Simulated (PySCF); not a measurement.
Lewis adducts of Ga(CH3)3. All species are isolated molecules in the gas phase. One relaxed conformer stands for each flexible species; it need not be the lowest. Strings in code marks are SMILES.

All values below come from PySCF 2.14.0 with PBE-D3(BJ)/def2-TZVP // PBE0-D3(BJ)/def2-SVP. Excitations are Tamm–Dancoff values on a coarser integration grid. The basis has no diffuse functions, so Rydberg states are missing or too high.

A: free base NCH (`C#N`)
B: free base CH3OH
C: adduct with H2O
D: adduct with CH3CN ([Ga(CH3)3(CH3CN)])
E: free base CH3CN (`CC#N`)
F: adduct with NCH

Pick the species with the highest S1 excitation (TDA).

A (8.07 eV); next is E (7.80 eV).
